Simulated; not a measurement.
**C₂HAl+ (doublet): trial inputs and their diagnosis**

3 inputs are run for C₂HAl+ (doublet) as typed; the log has to tell whether the result can be used and what must change.

Method: the settings change from run to run; program: unnamed code, Gaussian basis.

18 further runs of the same task are left out: 8 that didn't finish, 10 set aside as unsound or not needed. Runs told in other sessions of the task aren't counted.

### Step 1. The geometry

The geometry is a PBE0/def2-TZVP stationary point (not a proven minimum) of the parent state, kept for this charge and spin.

4 atoms, charge 1, spin multiplicity 2.

Atoms are counted from 1 here; the program's logs count them from 0.

Bond lengths: Al1–C3 1.968 Å, C2–C3 1.216 Å, C2–H4 1.067 Å. Angles: C3–C2–H4 180.0°, Al1–C3–C2 180.0°.

### Step 2. Try 1

Contents of in.yaml:

```yaml
crystal:
  periodic: [false, false, false]
  atoms:
    - {symbol: Al, position_ang: [0.000000, 0.000000, 2.350575]}
    - {symbol: C, position_ang: [0.000000, 0.000000, -0.832925]}
    - {symbol: C, position_ang: [0.000000, 0.000000, 0.382775]}
    - {symbol: H, position_ang: [0.000000, 0.000000, -1.900425]}
basis:
  gaussian: {orbitals: STO-3G}
total_charge: 1
magnetization: {spin_polarized: false, initial_magnetization: 1}
correlation: {method: fic_mrcisd_q, electrons: outside_noble_gas, active_space: {window: {electrons: 3, orbitals: 3}, places: [1, 2]}}
scf: {omitted_lower_state_checks: [cluster_reference]}
```

Started as:

```bash
$ dft run in.yaml --threads 1 --pin off --events-out ev --progress --plain --max-ram 2393MiB
```

Output:

```text
Error: invalid value for `correlation.active_space`: name one of window, places and ras
```

Run time: 0.03 s. Hardware: 1 thread of Arm Neoverse V1, shared host.

What is wrong: The run was refused. The active space is defined twice. Fix: keep one definition.

### Step 3. Try 2

Contents of in.yaml:

```yaml
crystal:
  periodic: [false, false, false]
  atoms:
    - {symbol: Al, position_ang: [0.000000, 0.000000, 2.350575]}
    - {symbol: C, position_ang: [0.000000, 0.000000, -0.832925]}
    - {symbol: C, position_ang: [0.000000, 0.000000, 0.382775]}
    - {symbol: H, position_ang: [0.000000, 0.000000, -1.900425]}
basis:
  gaussian: {orbitals: cc-pVDZ}
total_charge: 1
correlation: {method: fic_mrcisd_q, electrons: valence, active_space: {window: {electrons: 3, orbitals: 3}}}
magnetization: {spin_polarized: true, initial_magnetization: 1}
```

The command is unchanged.

Output:

```text
Error: invalid value for `correlation.active_space`: it starts from restricted Hartree–Fock orbitals; set hamiltonian.xc: hf without magnetization.spin_polarized
```

It took 0.03 s on 1 thread of Arm Neoverse V1, shared host.

**Diagnosis.** The run was refused. An active space is asked on unrestricted orbitals. To mend it, drop spin_polarized: true.

### Step 4. Try 3

Contents of in.yaml:

```yaml
crystal:
  periodic: [false, false, false]
  atoms:
    - {symbol: Al, position_ang: [0.000000, 0.000000, 2.350575]}
    - {symbol: C, position_ang: [0.000000, 0.000000, -0.832925]}
    - {symbol: C, position_ang: [0.000000, 0.000000, 0.382775]}
    - {symbol: H, position_ang: [0.000000, 0.000000, -1.900425]}
basis:
  gaussian: {orbitals: STO-3G}
total_charge: 1
magnetization: {spin_polarized: false, initial_magnetization: 1}
correlation: {method: mrci, electrons: valence}
```

Same command.

Output:

```text
Error: YAML parse error: error: line 12 column 23: unknown variant `mrci`, expected one of mp2, rpa, ccsd, ccsd_t, bccd, bccd_t, ccsdt, ccsdt_q, ccsdt_q_b, ccsdtq, fci, sc_nevpt2, fic_nevpt4_sd, fic_mrcisd_q, fic_mrcisd_q_relaxed
  --> <input>:12:23
   |
10 | total_charge: 1
11 | magnetization: {spin_polarized: false, initial_magnetization: 1}
12 | correlation: {method: mrci, electrons: valence}
   |                       ^ unknown variant `mrci`, expected one of mp2, rpa, ccsd, ccsd_t, bccd, bccd_t, ccsdt, ccsdt_q, ccsdt_q_b, ccsdtq, fci, sc_nevpt2, fic_nevpt4_sd, fic_mrcisd_q, fic_mrcisd_q_relaxed
```

Wall time 0.03 s (1 thread of Arm Neoverse V1, shared host).

Diagnosis: The run was refused. The method's name isn't one that the program knows. Cure: name one from the list in the message.

### Step 5. How the runs ended

| try | level | ended | cause | time |
| --- | --- | --- | --- | --- |
| 1 | MRCISD+Q(3,3)/STO-3G | refused | the active space is defined twice | 0.03 s |
| 2 | MRCISD+Q(3,3)/cc-pVDZ | refused | an active space is asked on unrestricted orbitals | 0.03 s |
| 3 | 'mrci'/STO-3G | refused | the method's name isn't one that the program knows | 0.03 s |

3 refused.
